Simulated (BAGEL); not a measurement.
# C4H8S (tetrahydrothiophene): RI-MP2/6-31G(d) (density fitting with cc-pvqz-jkfit, spherical functions)

Aim: the energy change on altering one bond length of C4H8S (tetrahydrothiophene) at RI-MP2/6-31G* (density fitting with cc-pvqz-jkfit, spherical functions), from 2 runs. 

The calculation is run with BAGEL 1.2.2.

**1. The molecule**

The species is C4H8S (13 atoms), meant as a singlet with charge 0. As SMILES, `C1CCSC1`. The shape is that of a PBE0-D4/def2-TZVP optimisation. This is one conformer, not always the lowest.

Bond lengths: C1–C2 1.520 Å, C2–C3 1.520 Å, C3–S4 1.822 Å, C1–C5 1.520 Å, S4–C5 1.822 Å, C1–H6 1.093 Å, C1–H7 1.094 Å, C2–H8 1.094 Å, C2–H9 1.093 Å, C3–H10 1.092 Å, C3–H11 1.090 Å, C5–H12 1.090 Å, C5–H13 1.092 Å. Some angles: C1–C2–C3 106.3°, C2–C1–C5 106.3°, C2–C3–S4 106.0°, C3–S4–C5 94.2°, C1–C5–S4 106.0°, C1–C2–H8 109.6°, C1–C2–H9 112.3°, C3–C2–H8 109.7°, C3–C2–H9 111.2°, C2–C1–H6 112.3°.

**2. The energy at RI-MP2/6-31G(d) (density fitting with cc-pvqz-jkfit, spherical functions)**

Contents of input.json:

```json
{ "bagel" : [

{
  "title" : "molecule",
  "basis" : "6-31gs.json",
  "df_basis" : "cc-pvqz-jkfit",
  "angstrom" : true,
  "geometry" : [
    { "atom" : "C", "xyz" : [      -0.382510,       0.819340,       0.512500 ] },
    { "atom" : "C", "xyz" : [       0.117980,      -0.573980,       0.858310 ] },
    { "atom" : "C", "xyz" : [       1.070320,      -0.974870,      -0.256820 ] },
    { "atom" : "S", "xyz" : [       0.347160,      -0.320760,      -1.796440 ] },
    { "atom" : "C", "xyz" : [      -0.840130,       0.761430,      -0.936050 ] },
    { "atom" : "H", "xyz" : [      -1.192440,       1.144460,       1.171070 ] },
    { "atom" : "H", "xyz" : [       0.436210,       1.538790,       0.611380 ] },
    { "atom" : "H", "xyz" : [      -0.725900,      -1.270090,       0.889670 ] },
    { "atom" : "H", "xyz" : [       0.612810,      -0.607020,       1.832710 ] },
    { "atom" : "H", "xyz" : [       2.059810,      -0.536820,      -0.108390 ] },
    { "atom" : "H", "xyz" : [       1.181200,      -2.055990,      -0.345530 ] },
    { "atom" : "H", "xyz" : [      -0.842330,       1.741010,      -1.415000 ] },
    { "atom" : "H", "xyz" : [      -1.842190,       0.334490,      -1.017400 ] }
  ]
},

{
  "title" : "hf"
},

{
  "title" : "mp2",
  "ncore" : 9
}

]}
```

The basis set 6-31G* is read from a file made from the Basis Set Exchange's data (not shown).

The run is started by

```
BAGEL_NUM_THREADS=1 BAGEL input.json > input.out
```

What it wrote:

```text
* using 1 threads per process

  ===============================================================
  ===============================================================

  *** Geometry ***

  { "atom" : "C", "xyz" : [     -0.722839,      1.548328,      0.968485 ] },
  { "atom" : "C", "xyz" : [      0.222950,     -1.084665,      1.621971 ] },
  { "atom" : "C", "xyz" : [      2.022612,     -1.842237,     -0.485319 ] },
  { "atom" : "S", "xyz" : [      0.656037,     -0.606149,     -3.394780 ] },
  { "atom" : "C", "xyz" : [     -1.587616,      1.438894,     -1.768878 ] },
  { "atom" : "H", "xyz" : [     -2.253385,      2.162716,      2.213002 ] },
  { "atom" : "H", "xyz" : [      0.824317,      2.907892,      1.155341 ] },
  { "atom" : "H", "xyz" : [     -1.371752,     -2.400122,      1.681233 ] },
  { "atom" : "H", "xyz" : [      1.158043,     -1.147102,      3.463320 ] },
  { "atom" : "H", "xyz" : [      3.892477,     -1.014443,     -0.204827 ] },
  { "atom" : "H", "xyz" : [      2.232144,     -3.885258,     -0.652957 ] },
  { "atom" : "H", "xyz" : [     -1.591773,      3.290032,     -2.673962 ] },
  { "atom" : "H", "xyz" : [     -3.481235,      0.632094,     -1.922607 ] },

  Number of auxiliary basis functions:      980

  Since a DF basis is specified, we compute 2- and 3-index integrals:
    o Being stored without compression. Storage requirement is 0.064 GB

  Number of basis functions:       90
  Number of electrons      :       48

    * METHOD: MOLECULE                             1.67

  *** RHF ***

  === Nuclear Repulsion ===
   236.5031905783

      * DIIS with orbital gradients will be used.

  === RHF iteration (6-31gs.json) ===
      0       -553.53770016          0.01218555           0.24
      1       -553.62839998          0.00428611           0.25
      2       -553.63919549          0.00183606           0.23
      3       -553.64121768          0.00015769           0.23
      4       -553.64124696          0.00004892           0.23
      5       -553.64124968          0.00001445           0.23
      6       -553.64124992          0.00000337           0.23
      7       -553.64124994          0.00000097           0.25
      8       -553.64124994          0.00000029           0.23
      9       -553.64124994          0.00000012           0.28
     10       -553.64124994          0.00000005           0.24
     11       -553.64124994          0.00000001           0.31
     12       -553.64124994          0.00000000           0.27
    * SCF iteration converged.

    * Permanent dipole moment:
           (    0.166774,    -0.153957,    -0.862611) a.u.

    * METHOD: HF                                   3.75

  *** RHF ***

  === Nuclear Repulsion ===
   236.5031905783

      * DIIS with orbital gradients will be used.

  === RHF iteration (6-31gs.json) ===
      0       -553.64124994          0.00000000           0.25
    * SCF iteration converged.

    * Permanent dipole moment:
           (    0.166774,    -0.153957,    -0.862612) a.u.

  === DF-MP2 calculation ===

    * freezing 9 orbitals
    * 3-index integral transformation done
    * assembly done

      MP2 correlation energy:   -0.6387216280      0.19

      MP2 total energy:       -554.2799715677

    * METHOD: MP2                                  0.78

  ===============================================================
```

Wall time 6.6 s (1 thread of Intel Xeon Platinum 8259CL at 2.50GHz (Skylake/Cascade Lake), shared host); peak memory 0.24 GiB.

**3. The distorted shape, same level**

Contents of mp2.json:

```json
{ "bagel": [

{
  "title": "molecule",
  "basis": "6-31gs.json",
  "df_basis": "cc-pvqz-jkfit",
  "angstrom": true,
  "geometry": [
    { "atom": "C", "xyz": [      -1.569853,       0.293700,       0.334391 ] },
    { "atom": "C", "xyz": [      -1.069363,      -1.099620,       0.680201 ] },
    { "atom": "C", "xyz": [      -0.117023,      -1.500510,      -0.434929 ] },
    { "atom": "S", "xyz": [      -0.840183,      -0.846400,      -1.974549 ] },
    { "atom": "C", "xyz": [      -2.027473,       0.235790,      -1.114159 ] },
    { "atom": "H", "xyz": [      -2.379783,       0.618820,       0.992961 ] },
    { "atom": "H", "xyz": [      -0.751133,       1.013150,       0.433271 ] },
    { "atom": "H", "xyz": [      -1.913243,      -1.795730,       0.711561 ] },
    { "atom": "H", "xyz": [      -0.574533,      -1.132660,       1.654601 ] },
    { "atom": "H", "xyz": [       2.059810,      -0.536820,      -0.108390 ] },
    { "atom": "H", "xyz": [      -0.006143,      -2.581630,      -0.523639 ] },
    { "atom": "H", "xyz": [      -2.029673,       1.215370,      -1.593109 ] },
    { "atom": "H", "xyz": [      -3.029533,      -0.191150,      -1.195509 ] }
  ]
},

{
  "title": "hf"
},

{
  "title": "mp2",
  "ncore": 9
}

]}
```

The basis set 6-31G* is read from a file made from the Basis Set Exchange's data (not shown).

The run is started by

```
BAGEL_NUM_THREADS=1 BAGEL mp2.json > mp2.out
```

What it wrote:

```text
* using 1 threads per process

  ===============================================================
  ===============================================================

  *** Geometry ***

  { "atom" : "C", "xyz" : [     -2.966592,      0.555013,      0.631907 ] },
  { "atom" : "C", "xyz" : [     -2.020803,     -2.077981,      1.285394 ] },
  { "atom" : "C", "xyz" : [     -0.221141,     -2.835553,     -0.821897 ] },
  { "atom" : "S", "xyz" : [     -1.587716,     -1.599464,     -3.731357 ] },
  { "atom" : "C", "xyz" : [     -3.831369,      0.445579,     -2.105455 ] },
  { "atom" : "H", "xyz" : [     -4.497138,      1.169400,      1.876424 ] },
  { "atom" : "H", "xyz" : [     -1.419436,      1.914576,      0.818764 ] },
  { "atom" : "H", "xyz" : [     -3.615505,     -3.393438,      1.344655 ] },
  { "atom" : "H", "xyz" : [     -1.085710,     -2.140417,      3.126743 ] },
  { "atom" : "H", "xyz" : [      3.892477,     -1.014443,     -0.204827 ] },
  { "atom" : "H", "xyz" : [     -0.011609,     -4.878574,     -0.989534 ] },
  { "atom" : "H", "xyz" : [     -3.835526,      2.296716,     -3.010540 ] },
  { "atom" : "H", "xyz" : [     -5.724988,     -0.361221,     -2.259185 ] },

  Number of auxiliary basis functions:      980

  Since a DF basis is specified, we compute 2- and 3-index integrals:
    o Being stored without compression. Storage requirement is 0.064 GB

  Number of basis functions:       90
  Number of electrons      :       48

    * METHOD: MOLECULE                             2.23

  *** RHF ***

  === Nuclear Repulsion ===
   232.5466606795

      * DIIS with orbital gradients will be used.

  === RHF iteration (6-31gs.json) ===
      0       -553.33551663          0.01177201           0.32
      1       -553.42792662          0.00411901           0.27
      2       -553.43940540          0.00186586           0.25
      3       -553.44208027          0.00040987           0.24
      4       -553.44228291          0.00020228           0.25
      5       -553.44235980          0.00006786           0.25
      6       -553.44237224          0.00002487           0.24
      7       -553.44237361          0.00000913           0.32
      8       -553.44237380          0.00000261           0.24
      9       -553.44237381          0.00000119           0.24
     10       -553.44237381          0.00000050           0.24
     11       -553.44237381          0.00000023           0.24
     12       -553.44237381          0.00000009           0.25
     13       -553.44237381          0.00000004           0.24
     14       -553.44237381          0.00000002           0.26
     15       -553.44237381          0.00000001           0.29
    * SCF iteration converged.

    * Permanent dipole moment:
           (    1.458727,     0.050537,    -0.508562) a.u.

    * METHOD: HF                                   4.99

  *** RHF ***

  === Nuclear Repulsion ===
   232.5466606795

      * DIIS with orbital gradients will be used.

  === RHF iteration (6-31gs.json) ===
      0       -553.44237381          0.00000000           0.33
    * SCF iteration converged.

    * Permanent dipole moment:
           (    1.458726,     0.050537,    -0.508561) a.u.

  === DF-MP2 calculation ===

    * freezing 9 orbitals
    * 3-index integral transformation done
    * assembly done

      MP2 correlation energy:   -0.6683350073      0.16

      MP2 total energy:       -554.1107088186

    * METHOD: MP2                                  0.82

  ===============================================================
```

Run time: 8.4 s. Hardware: 1 thread of Intel Xeon Platinum 8259CL at 2.50GHz (Skylake/Cascade Lake), shared host; peak memory 0.23 GiB.

**4. What came out**

At RI-MP2/6-31G* (density fitting with cc-pvqz-jkfit, spherical functions), 9 core orbitals frozen:

```
                                                          quantity          value
                                         first shape: total energy  -554.27997 Eh
          first shape: correlation energy (9 core orbitals frozen)     -638.7 mEh
                                     distorted shape: total energy  -554.11071 Eh
      distorted shape: correlation energy (9 core orbitals frozen)     -668.3 mEh
energy change with the C3–H10 bond stretched from 1.092 to 2.403 Å       4.606 eV
```

**Reading.** One bond (distorted shape) is far stretched, which a spin-restricted single reference describes badly; perturbation theory on it can break down and give far too much correlation. With the C3–H10 bond stretched from 1.092 to 2.403 Å the energy rises by 4.61 eV (106 kcal/mol). The first shape isn't relaxed at this level, so the change isn't measured from a minimum. A restricted reference can't describe the breaking bond well at this length.
